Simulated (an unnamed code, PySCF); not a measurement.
Breaking the C1–O2 bond in CH4O (SMILES CO) (multiplicity 1 held, fragments rigid). Energies count from the point at 1.421 Å.
Geometry at that point (charge 0, multiplicity 1):
```xyz
6

C     -0.6298     0.1547     0.1504
O      0.6788    -0.2477    -0.2292
H     -0.7986     0.0500     1.2280
H     -1.3246    -0.5022    -0.3709
H     -0.8462     1.1881    -0.1429
H      1.3172     0.3169     0.2173
```

Unrestricted levels (U-) break spin symmetry where that is lower. Active spaces are followed from a long bond inwards. Curves can end on different states.

Frozen-core correlation. Rows in 3-21G carry no dispersion term and start afresh at each structure.

Run with the unnamed code (Gaussian basis) for Hartree–Fock, density functionals and correlated methods; PySCF for 3-21G rows. Values without a source in brackets are computed.

Q: What is the computed energy at R = 4.546 Å (U-CCSD/cc-pVTZ)?

A: 419 kJ/mol

Q: Estimate the energy at R = 4.546 Å that FIC-MRCISD+Q on CASSCF(4,3)/cc-pVTZ returns for this input.

A: 426 kJ/mol

Q: What energy at R = 4.546 Å does R-HF/3-21G give?

A: 964 kJ/mol

Doubts at one or more of the structures used: a restricted determinant that unrestricted orbitals would lower (R-HF/3-21G); a spin-contaminated determinant (U-CCSD/cc-pVTZ); active orbitals that take no part (FIC-MRCISD+Q on CASSCF(4,3)/cc-pVTZ).

The unnamed code is a first-principles code.
